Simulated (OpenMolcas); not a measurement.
# [AlH4]− (SMILES [AlH4-]), step by step

Aim: a single-point energy (UHF/STO-3G), then the energy (CASSCF(2,2)/STO-3G), then a single-point energy (CASPT2(2,2)/STO-3G), then the energy (SC-NEVPT2(2,2)/STO-3G), then the energy (MRCI(2,2)/STO-3G) of [AlH4]−. 

The calculation is run with OpenMolcas 26.06.

## (1) The molecule

[AlH4]−: 5 atoms, total charge -1, spin state singlet. SMILES: `[AlH4-]`. The Al1–H4 distance was set to 3.255 Å, away from the relaxed value. At this shape a bond of the SMILES string is far longer than usual.

Bond lengths: Al1–H2 1.628 Å, Al1–H3 1.628 Å, Al1–H5 1.627 Å. Angles: H2–Al1–H3 109.4°, H2–Al1–H5 109.4°, H3–Al1–H5 109.4°.

## (2) The energy at UHF/STO-3G (run 1)

input.xyz

```xyz
5

Al     0.203797     0.517242     1.528527
H      1.647327     0.012912     2.086017
H     -0.979153    -0.087318     2.468737
H     -0.203840    -0.517130    -1.530710
H      0.147147     2.143032     1.565857
```

step1.inp

```
* AlH4 Hartree-Fock

&gateway
  baslib
  $CurrDir
  coord
  input.xyz
  basis
  STO-3G
  group
  NoSym

&seward

&scf
  uhf
  charge
  -1
  scramble
  0.25
  prorbitals
  1 1
```

The basis set STO-3G is read from a file made from the Basis Set Exchange's data (not shown).

Run with:

```sh
$ export MOLCAS_MEM=1860
$ pymolcas step1.inp > step1.log
```

The program printed:

```text
--- Start Module: gateway ---
[...]
--- Stop Module: gateway /rc=_RC_ALL_IS_WELL_ ---
--- Start Module: seward ---
[...]
      Basis functions           13
--- Stop Module: seward /rc=_RC_ALL_IS_WELL_ ---
--- Start Module: scf ---
[...]
       Convergence after  17 Iterations
[...]
::    Total SCF energy                               -240.9388733979
[...]
      Total spin, S                                     0.5487739858
[...]
      Total electronic charge=   18.000000
      Total            charge=   -1.000000
[...]
      Dipole Moment (debye):
      Origin of the operator (angstrom)=    0.1972    0.5004    1.4790
                   X= -1.1065E-01               Y= -2.7829E-01               Z= -8.3659E-01           Total=  8.8858E-01
      Center of Charge (angstrom)
[...]
--- Stop Module: scf /rc=_RC_ALL_IS_WELL_ ---
[...]
```

Run time: 2.4 s. Hardware: 1 thread of Intel Xeon Platinum 8259CL at 2.50GHz (Skylake/Cascade Lake), shared host; peak memory 0.37 GiB.

## (3) A single-point energy at CASSCF(2,2)/STO-3G (run 2)

input.xyz is that of step 2.

step2.input

```
&GATEWAY
  BasLib
  $CurrDir
  Coord
  input.xyz
  Basis
  STO-3G
  Group
  NoSym

&SEWARD

&RASSCF
  FileOrb
  $CurrDir/step1.UnaOrb
  Spin
  1
  Nactel
  2 0 0
  Inactive
  8
  Ras2
  2
  OrbListing
  Nothing
```

The basis set STO-3G is read from a file made from the Basis Set Exchange's data (not shown).

Run with:

```sh
$ export MOLCAS_MEM=1860
$ pymolcas step2.input > step2.log
```

The program printed:

```text
--- Start Module: gateway ---
[...]
--- Stop Module: gateway /rc=_RC_ALL_IS_WELL_ ---
--- Start Module: seward ---
[...]
      Basis functions           13
--- Stop Module: seward /rc=_RC_ALL_IS_WELL_ ---
--- Start Module: rasscf ---
[...]
      Number of active orbitals                  2
[...]
      Spin quantum number                      0.0
[...]
      Active orbitals                            2
[...]
      Number of CSFs                             3
[...]
      Number of root(s) required                 1
[...]
      Convergence after  7 iterations
[...]
      printout of CI-coefficients larger than  0.05 for root  1
      energy=    -240.948709
      conf/sym  11     Coeff  Weight
             1  20  -0.90313 0.81564
             3  02   0.42937 0.18436
      Natural orbitals and occupation numbers for root  1
      sym 1:   1.631281   0.368719
      ************************************************************************************************************************
      *                                                    Final results                                                     *
[...]
::    RASSCF root number  1 Total energy:   -240.94870851
[...]
      Total electronic charge=   18.000000
      Total            charge=   -1.000000
[...]
      Dipole Moment (debye):
      Origin of the operator (angstrom)=    0.1972    0.5004    1.4790
                   X=  5.2145E-03               Y=  1.5587E-02               Z=  3.2506E-02           Total=  3.6425E-02
      Center of Charge (angstrom)
[...]
--- Stop Module: rasscf /rc=_RC_ALL_IS_WELL_ ---
[...]
```

Run time: 2.2 s. Hardware: 1 thread of Intel Xeon Platinum 8259CL at 2.50GHz (Skylake/Cascade Lake), shared host; peak memory 0.37 GiB.

## (4) A single-point energy at CASPT2(2,2)/STO-3G (run 3)

input.xyz is that of step 3.

step3.inp

```
&gateway
  baslib = $CurrDir
  coord = input.xyz
  basis = STO-3G
  group = NoSym

&seward

&rasscf
  fileorb = $CurrDir/step2.RasOrb
  spin = 1
  nactel = 2 0 0
  inactive = 8
  ras2 = 2
  orblisting = Nothing

&caspt2
  imaginary = 0.1
  frozen = 5
```

The basis set STO-3G is read from a file made from the Basis Set Exchange's data (not shown).

Run with:

```sh
$ export MOLCAS_MEM=1860
$ pymolcas step3.inp > step3.log
```

The program printed:

```text
--- Start Module: gateway ---
[...]
--- Stop Module: gateway /rc=_RC_ALL_IS_WELL_ ---
[...]
      Basis functions           13
[...]
--- Start Module: rasscf ---
[...]
      Number of active orbitals                  2
[...]
      Spin quantum number                      0.0
[...]
      Active orbitals                            2
[...]
      Number of CSFs                             3
[...]
      Number of root(s) required                 1
[...]
      Convergence after  4 iterations
[...]
      printout of CI-coefficients larger than  0.05 for root  1
      energy=    -240.948709
      conf/sym  11     Coeff  Weight
             1  20  -0.90313 0.81564
             3  02   0.42937 0.18436
      Natural orbitals and occupation numbers for root  1
      sym 1:   1.631283   0.368717
      ************************************************************************************************************************
      *                                                    Final results                                                     *
[...]
::    RASSCF root number  1 Total energy:   -240.94870851
[...]
      Total electronic charge=   18.000000
      Total            charge=   -1.000000
[...]
      Dipole Moment (debye):
      Origin of the operator (angstrom)=    0.1972    0.5004    1.4790
                   X=  5.2199E-03               Y=  1.5601E-02               Z=  3.2546E-02           Total=  3.6468E-02
      Center of Charge (angstrom)
[...]
--- Stop Module: rasscf /rc=_RC_ALL_IS_WELL_ ---
--- Start Module: caspt2 ---
[...]
      E2 (Variational):          -0.0327850435
      Total energy:            -240.9814935553
[...]
      Reference weight:           0.98191
[...]
::    CASPT2 Root  1     Total energy:   -240.98149356
[...]
--- Stop Module: caspt2 /rc=_RC_ALL_IS_WELL_ ---
[...]
```

It took 2.3 s on 1 thread of Intel Xeon Platinum 8259CL at 2.50GHz (Skylake/Cascade Lake), shared host; peak memory 0.37 GiB.

## (5) A single-point energy at SC-NEVPT2(2,2)/STO-3G (run 4)

input.xyz is that of step 4.

step4.input

```
* AlH4 NEVPT2

&GATEWAY
  BASLIB
  $CurrDir
  COORD
  input.xyz
  BASIS
  STO-3G
  GROUP
  NoSym

&SEWARD

&RASSCF
  FILEORB
  $CurrDir/step2.RasOrb
  SPIN
  1
  NACTEL
  2 0 0
  INACTIVE
  8
  RAS2
  2
  ORBLISTING
  Nothing

&CASPT2
  SC-NEVPT2
  FROZEN
  5
```

The basis set STO-3G is read from a file made from the Basis Set Exchange's data (not shown).

Run with:

```sh
$ export MOLCAS_MEM=1860
$ pymolcas step4.input > step4.log
```

The program printed:

```text
--- Start Module: gateway ---
[...]
--- Stop Module: gateway /rc=_RC_ALL_IS_WELL_ ---
[...]
      Basis functions           13
[...]
--- Start Module: rasscf ---
[...]
      Number of active orbitals                  2
[...]
      Spin quantum number                      0.0
[...]
      Active orbitals                            2
[...]
      Number of CSFs                             3
[...]
      Number of root(s) required                 1
[...]
      Convergence after  4 iterations
[...]
      printout of CI-coefficients larger than  0.05 for root  1
      energy=    -240.948709
      conf/sym  11     Coeff  Weight
             1  20  -0.90313 0.81564
             3  02   0.42937 0.18436
      Natural orbitals and occupation numbers for root  1
      sym 1:   1.631283   0.368717
      ************************************************************************************************************************
      *                                                    Final results                                                     *
[...]
::    RASSCF root number  1 Total energy:   -240.94870851
[...]
      Total electronic charge=   18.000000
      Total            charge=   -1.000000
[...]
      Dipole Moment (debye):
      Origin of the operator (angstrom)=    0.1972    0.5004    1.4790
                   X=  5.2199E-03               Y=  1.5601E-02               Z=  3.2546E-02           Total=  3.6468E-02
      Center of Charge (angstrom)
[...]
--- Stop Module: rasscf /rc=_RC_ALL_IS_WELL_ ---
--- Start Module: caspt2 ---
[...]
      E2 (Variational):          -0.0320453426
[...]
      E2 (Variational):          -0.0320189864
      Total energy:            -240.9807274982
[...]
      Reference weight:           0.98288
[...]
::    SC-NEVPT2 Root  1     Total energy:   -240.98072750
[...]
--- Stop Module: caspt2 /rc=_RC_ALL_IS_WELL_ ---
[...]
```

Wall time 2.3 s (1 thread of Intel Xeon Platinum 8259CL at 2.50GHz (Skylake/Cascade Lake), shared host); peak memory 0.37 GiB.

## (6) The energy at MRCI(2,2)/STO-3G (run 5)

input.xyz is that of step 5.

step5.input

```
* AlH4 MRCI
>>> EXPORT MOLCAS_PRINT=2

&GATEWAY
 BasLib = $CurrDir
 Coord = input.xyz
 Basis = STO-3G
 Group = NoSym

&SEWARD

&RASSCF
 FileOrb = $CurrDir/step2.RasOrb
 Spin = 1
 Nactel = 2 0 0
 Inactive = 8
 Ras2 = 2
 OrbListing = Nothing

&MOTRA
 LumOrb
 Frozen = 5

&GUGA
 Electrons = 8
 Spin = 1
 Inactive = 3
 Active = 2
 CIAll = 1

&MRCI
 SDCI
```

The basis set STO-3G is read from a file made from the Basis Set Exchange's data (not shown).

Run with:

```sh
$ export MOLCAS_MEM=1860
$ pymolcas step5.input > step5.log
```

The program printed:

```text
--- Start Module: gateway ---
[...]
--- Stop Module: gateway /rc=_RC_ALL_IS_WELL_ ---
[...]
      Basis functions           13
[...]
      Number of active orbitals                  2
[...]
      Spin quantum number                      0.0
[...]
      Active orbitals                            2
[...]
      Number of CSFs                             3
[...]
      Number of root(s) required                 1
[...]
      Convergence after  4 iterations
[...]
      printout of CI-coefficients larger than  0.05 for root  1
      energy=    -240.948709
      conf/sym  11     Coeff  Weight
             1  20  -0.90313 0.81564
             3  02   0.42937 0.18436
      Natural orbitals and occupation numbers for root  1
      sym 1:   1.631283   0.368717
      ************************************************************************************************************************
      *                                                    Final results                                                     *
[...]
::    RASSCF root number  1 Total energy:   -240.94870851
[...]
      Dipole Moment (debye):
      Origin of the operator (angstrom)=    0.1972    0.5004    1.4790
                   X=  5.2199E-03               Y=  1.5601E-02               Z=  3.2546E-02           Total=  3.6468E-02
      Center of Charge (angstrom)
[...]
--- Start Module: guga ---
[...]
--- Stop Module: guga /rc=_RC_ALL_IS_WELL_ ---
[...]
       (But an ACPF correction will be computed)
       USE THE DEFAULT ACPF G-VALUE GFAC=  0.25000000000000000
[...]
                      CI ENERGY:  -240.99562726
[...]
                ACPF CORRECTION:    -0.00137390
[...]
      Total electronic charge=   18.000000
      Total            charge=   -1.000000
[...]
     ACPF CORRECTION:     -0.00137390
[...]
  CI State   1     Total energy:   -240.99562726     QDav:     -0.00184993     QACPF:     -0.00137390
[...]
```

Run time: 2.3 s. Hardware: 1 thread of Intel Xeon Platinum 8259CL at 2.50GHz (Skylake/Cascade Lake), shared host; peak memory 0.37 GiB.

## (7) Outcome

| quantity | value |
| --- | --- |
| run 1, UHF/STO-3G: total energy | -240.93887 Eh |
| run 1, UHF/STO-3G: HOMO energy | 4.71 eV |
| run 1, UHF/STO-3G: LUMO energy | 12.30 eV |
| run 1, UHF/STO-3G: HOMO–LUMO gap (to an unbound level, set by the basis) | 7.59 eV |
| run 1, UHF/STO-3G: ⟨S²⟩ | 0.850 |
| run 2, CASSCF(2,2)/STO-3G: total energy | -240.94871 Eh |
| run 3, CASPT2(2,2)/STO-3G: total energy | -240.98149 Eh |
| run 4, SC-NEVPT2(2,2)/STO-3G: total energy | -240.98073 Eh |
| run 5, MRCI(2,2)/STO-3G: total energy | -240.99563 Eh |

⟨S²⟩ (run 1, UHF/STO-3G) is 0.85 where a pure singlet has 0.00: the reference is spin-contaminated. The HOMO (run 1, UHF/STO-3G) lies at positive energy, 4.71 eV: the electron is unbound at this level or held by a compact basis; values depend on the basis. Mulliken charges (run 2, CASSCF(2,2)/STO-3G) run from -0.42 on H2 to +0.45 on Al1; they depend strongly on the basis. Mulliken charges (run 4, SC-NEVPT2(2,2)/STO-3G) of the CASSCF density run from -0.42 on H2 to +0.45 on Al1. Mulliken charges (run 5, MRCI(2,2)/STO-3G) of the CASSCF density run from -0.42 on H2 to +0.45 on Al1; they depend strongly on the basis.
